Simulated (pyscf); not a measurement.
7 gas-phase steps of one pattern: four-centre exchange on the singlet surface, Ge–O + H–H or Ge–S + H–H or H–H + O–Si broken and Ge–H + H–O or Ge–H + H–S or H–O + H–Si formed. PySCF, gas phase, ωB97X-D3(BJ)/def2-SVP geometries. Electronic energies in kcal/mol, from the separated reactants; ΔE‡ at ωB97M-D3(BJ)/def2-TZVP, beside the barrier at B3LYP-D3(BJ)/def2-TZVP on the same structures. Rows were drawn at random from the steps of this pattern with a verified saddle, stable references and no exit in the data more than 5 kcal/mol lower.

| row | step | ΔE‡(B3LYP-D3(BJ)) | ΔE‡ |
|---|---|---|---|
| 1 | HS–GeH₃ + H₂ -> H₂S + GeH₄ | 56.8 | 59.5 |
| 2 | HO–GeH₂–O–GeH₃ + H₂ → H₃Ge–O–GeH₃ + H₂O | 48.4 | 48.7 |
| 3 | HS–GeH₂–SH + H₂ → HS–GeH₃ + H₂S | 53.9 | 56.6 |
| 4 | HO–P(OH)–O–SiH₃ + H₂ → HO–P(OH)–OH + SiH₄ | 57.4 | ? |
| 5 | H₂N–SiH₂–OH + H₂ → H₂N–SiH₃ + H₂O | 51.9 | 50.9 |
| 6 | H₂N–SiH(NH₂)–OH + H₂ -> H₂N–SiH₂–NH₂ + H₂O | 50.4 | 49.1 |
| 7 | HO–SiH₂–O–Si(OH)(OH)–OH + H₂ → HO–Si(OH)(OH)–OH + HO–SiH₃ | 58.4 | 57.5 |

Fit ΔE‡ = a + b·ΔE‡(B3LYP-D3(BJ)) to the other rows and predict row 4.

Over the 6 complete rows the means are +53.3 (ΔE‡(B3LYP-D3(BJ))) and 53.7 (ΔE‡); least squares gives b = 1.14 and a = -7.0 kcal/mol, with residuals of 1.6 kcal/mol (root mean square; largest 2.2, row 3). For row 4: -7.0 + 1.14 × (+57.4) = 58.4 kcal/mol. The computed barrier is 57.1 kcal/mol, 1.3 under the line. The scatter is small against the spread of the barriers, but not random: the Ge–S rows lie above the line and the Si–O rows, row 4 among them, below it. Each barrier is that of the saddle found. Elements up to Kr have no core potential and no relativistic terms here.
